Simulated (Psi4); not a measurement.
# PBE/def2-QZVPP (density fitting, sweep point 12) run of H2O2 (hydrogen peroxide)

What is the energy change on altering one bond length of H2O2 (hydrogen peroxide) at PBE/def2-QZVPP (density fitting, sweep point 12)? 

The calculation is run with Psi4 1.11.

**1. Starting point**

The species is H2O2 (4 atoms), meant as a singlet with charge 0. As SMILES, `OO`. The coordinates come from a PBE0-D4/def2-TZVP relaxation.

Bond lengths: O1–O2 1.426 Å, O1–H3 0.965 Å, O2–H4 0.965 Å. Angles: O1–O2–H4 101.1°, O2–O1–H3 101.1°.

**2. The energy at PBE/def2-QZVPP (density fitting, sweep point 12)**

The input, h2o2.dat:

```
memory 1600 mb

molecule {
  0 1
  O     -0.91991868    -1.09811985     0.05782562
  O      0.09127377     1.37647651     0.39098434
  H      0.35224495    -2.11082408     0.88325799
  H      0.47639996     1.83265640    -1.33206795
  units bohr
  symmetry c1
}

set {
  puream true
  scf_type df
  dft_radial_points 99
  dft_spherical_points 590
}

energy("pbe/def2-QZVPP")
```

The run is started by

```console
$ psi4 -i h2o2.dat -o h2o2.out -n 1
```

h2o2.out:

```text
[...]
  Running in c1 symmetry.
[...]
  Nuclear repulsion =   37.283118750301384
[...]
  Multiplicity = 1
[...]
  Nalpha       = 9
  Nbeta        = 9
[...]
    Number of basis functions: 174
[...]
   @DF-RKS iter   1:  -151.33117073960710   -2.32920e-01   3.68921e-03 ADIIS/DIIS
[...]
   @DF-RKS iter   7:  -151.47692303571287   -4.29680e-08   5.18738e-07 DIIS
[...]
    Orbital Energies [Eh]
    ---------------------
    Doubly Occupied:
       1A    -18.810981     2A    -18.810932     3A     -1.045534
       4A     -0.822359     5A     -0.500127     6A     -0.443424
       7A     -0.380297     8A     -0.272603     9A     -0.232187
[...]
  @DF-RKS Final Energy:  -151.47692303571287
   => Energetics <=
    Nuclear Repulsion Energy =             37.2831187503013837
    One-Electron Energy =                -282.2534443626117877
    Two-Electron Energy =                 111.1862857485934910
    DFT Exchange-Correlation Energy =     -17.6928831719959483
    Empirical Dispersion Energy =           0.0000000000000000
    VV10 Nonlocal Energy =                  0.0000000000000000
    Total Energy =                       -151.4769230357128720
[...]
 Multipole Moments:
 ------------------------------------------------------------------------------------
     Multipole            Electronic (a.u.)      Nuclear  (a.u.)        Total (a.u.)
 ------------------------------------------------------------------------------------
 L = 1.  Multiply by 2.5417464519 to convert [e a0] to [Debye]
 Dipole X            :         -0.2014578            0.7731780            0.5717202
 Dipole Y            :          0.0675538           -0.2596362           -0.1920823
 Dipole Z            :          0.1090572           -0.4187680           -0.3097108
 Magnitude           :                                                    0.6779973
[...]
```

Run time: 8.4 s. Hardware: 1 thread of Intel Xeon 6975P-C (Granite Rapids), shared host; peak memory 1.3 GiB.

**3. The distorted shape, same level**

The input, h2o2.dat:

```
memory 1.6 GB

molecule m {
  O     -1.11249311    -1.32622302     0.91940278
  O     -0.10130066     1.14837334     1.25256150
  H      0.15967052    -2.33892725     1.74483515
  H      0.47639996     1.83265640    -1.33206795
  units au
  symmetry c1
}

set basis def2-QZVPP
set puream true
set scf_type df
set dft_radial_points 99
set dft_spherical_points 590

e, wfn = energy("pbe", return_wfn=True)
```

The run is started by

```console
$ psi4 -i h2o2.dat -o h2o2.out -n 1
```

h2o2.out:

```text
[...]
  Running in c1 symmetry.
[...]
  Nuclear repulsion =   35.435323826270832
[...]
  Multiplicity = 1
[...]
  Nalpha       = 9
  Nbeta        = 9
[...]
    Number of basis functions: 174
[...]
   @DF-RKS iter   1:  -151.21684212573521   -2.65522e-01   3.88433e-03 ADIIS/DIIS
[...]
   @DF-RKS iter   9:  -151.40554724869119   -5.90414e-08   9.27790e-07 DIIS
[...]
    Orbital Energies [Eh]
    ---------------------
    Doubly Occupied:
       1A    -18.835524     2A    -18.815810     3A     -1.029087
       4A     -0.780859     5A     -0.473572     6A     -0.418500
       7A     -0.376969     8A     -0.265034     9A     -0.227994
[...]
  @DF-RKS Final Energy:  -151.40554724869119
   => Energetics <=
    Nuclear Repulsion Energy =             35.4353238262708317
    One-Electron Energy =                -278.7062897322980461
    Two-Electron Energy =                 109.4079858616618992
    DFT Exchange-Correlation Energy =     -17.5425672043258665
    Empirical Dispersion Energy =           0.0000000000000000
    VV10 Nonlocal Energy =                  0.0000000000000000
    Total Energy =                       -151.4055472486911924
[...]
 Multipole Moments:
 ------------------------------------------------------------------------------------
     Multipole            Electronic (a.u.)      Nuclear  (a.u.)        Total (a.u.)
 ------------------------------------------------------------------------------------
 L = 1.  Multiply by 2.5417464519 to convert [e a0] to [Debye]
 Dipole X            :         -0.3281848            0.8630200            0.5348352
 Dipole Y            :         -0.1188965           -0.1532188           -0.2721154
 Dipole Z            :          0.5210574           -0.8207209           -0.2996635
 Magnitude           :                                                    0.6707412
[...]
```

Wall time 9.6 s (1 thread of Intel Xeon 6975P-C (Granite Rapids), shared host); peak memory 1.2 GiB.

**4. What came out**

At PBE/def2-QZVPP (density fitting, sweep point 12):

```
                                                         quantity          value
                                        first shape: total energy  -151.47692 Eh
                                       first shape: dipole moment         1.72 D
                                         first shape: HOMO energy       -6.32 eV
                                         first shape: LUMO energy       -0.89 eV
                                       first shape: HOMO–LUMO gap        5.43 eV
                                    distorted shape: total energy  -151.40555 Eh
                                   distorted shape: dipole moment         1.70 D
                                     distorted shape: HOMO energy       -6.20 eV
                                     distorted shape: LUMO energy       -3.20 eV
                                   distorted shape: HOMO–LUMO gap        3.01 eV
energy change with the O2–H4 bond stretched from 0.965 to 1.447 Å       1.942 eV
```

What this shows: One bond (distorted shape) is far stretched, which a spin-restricted single reference describes badly; a broken-symmetry solution may lie lower. With the O2–H4 bond stretched from 0.965 to 1.447 Å the energy rises by 1.94 eV (45 kcal/mol). The first shape isn't relaxed at this level, so the change isn't measured from a minimum. A restricted reference can't describe the breaking bond well at this length.
